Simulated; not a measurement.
## Abstraction of Cl: C4H9Cl + C4H9O → C4H9 + C4H9ClO

Species: C4H9Cl (2-chlorobutane) `CCC(C)Cl`, singlet; C4H9O `[CH2]COCC`, doublet; C4H9 `C[CH]CC`, doublet; C4H9ClO (2-chloroethyl ethyl ether) `CCOCCCl`, singlet. A radical takes Cl: the energy is the difference in strength between two C–Cl bonds in different surroundings.

Shapes, held fixed at every level: PBE0-D4/def2-TZVP. Flexible molecules stand in one conformer, not always the lowest. Programs: an electronic-structure code. Electronic energies: no zero-point or thermal term.

```
               level                   kind  ΔE (kJ/mol)  less CCSD(T)/CBS estimate
       HF/def2-TZVPP           Hartree–Fock        -12.7                       -9.8
   PBE-D4/def2-TZVPP                    GGA         -7.5                       -4.6
r2SCAN-D4/def2-TZVPP               meta-GGA         -5.4                       -2.5
 B3LYP-D4/def2-TZVPP          global hybrid         -6.4                       -3.5
  PBE0-D4/def2-TZVPP          global hybrid         -7.3                       -4.4
     CCSD/def2-TZVPP  coupled cluster or CI         -5.2                       -2.3
CCSD(T)/CBS estimate  coupled cluster or CI         -2.9                        0.0
```

The highest level, CCSD(T)/CBS estimate, gives ΔE = -2.9 kJ/mol; the levels span -12.7 to -2.9. That is about zero within the method's error. The column of differences is taken from that level and isn't an error. No measured value is set beside it here. Open shells run unrestricted. The CBS estimate extrapolates MP2 from def2-TZVPP and def2-QZVPP and adds CCSD(T) − MP2 in the triple-zeta set, cores frozen.

Time and hardware: 23 of the runs behind this (inputs of 13 to 15 atoms) took 2.1 s to 24 min of wall time each (median 6.5 s), on 2 to 4 threads of various AMD EPYC and Arm Neoverse processors, plus one NVIDIA H100 GPU for 11 of the runs. The hosts and some GPUs were shared, and the program was a development build.
